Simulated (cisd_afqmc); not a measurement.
Input (AFQMC/CISD/cc-pV(D+d)Z; cisd_afqmc is a phaseless AFQMC code with CISD trial states that reads the integrals written by the unnamed code): A basis named .json is the Basis Set Exchange file of that set.

Unnamed-code input:
```python
import cisd_afqmc

open("ham.yaml", "w").write("""\
crystal:
  periodic: [false, false, false]
  atoms:
    - {symbol: C, position_ang: [-0.80150349, -0.57734035, 0.53019285]}
    - {symbol: Cl, position_ang: [0.46954923, 0.33822650, -0.31060582]}
    - {symbol: H, position_ang: [-0.66270619, -0.47099591, 1.61375520]}
    - {symbol: H, position_ang: [-1.78211636, -0.17966991, 0.23875193]}
    - {symbol: H, position_ang: [-0.72849345, -1.63514254, 0.24663464]}
basis:
  gaussian:
    orbitals: cc-pV_D+d_Z.json
magnetization: {spin_polarized: false}
correlation: {method: ccsd, electrons: outside_noble_gas, hamiltonian_folder: ham}
""")
rep = cisd_afqmc.dft("ham.yaml")
e_ccsd = rep["correlation"]["coupled_cluster"]["energy"]["hartree"]
out = cisd_afqmc.run("ham", e_ccsd, trial="CISD", walkers=2000, populations=1, threads=12, dt=0.005, steps=40, early=24, settle=10, least=100,
    cut=5e-5, rank_cut=2e-4, target=0.0004, seconds=1000, seed=4, memory=62639, gpu=True)
```

Output:

```
orbitals 46, occupied [7], factors 270 of 500, rank of the doubles 128 of 273
E(HF) = -499.119259
E(CCSD) on the cut factors = -499.439246, shift to the whole factors -0.000015
Energy of the trial state on the determinant = -499.439199
  tau behind 7.2 of longer steps, mean of the populations' last blocks
   2.0  -499.44744
   4.0  -499.44787
   6.0  -499.44823
   8.0  -499.44784
  10.0  -499.44803
  12.0  -499.44759
  14.0  -499.44722
  16.0  -499.44795
  18.0  -499.44817
  20.0  -499.44755
  22.0  -499.44739
blocks 100 (0 outliers left out), error by blocks joined: 1: 0.00009, 2: 0.00012, 4: 0.00013, 8: 0.00014
E(AFQMC/CISD) = -499.44778 +/- 0.00014
```
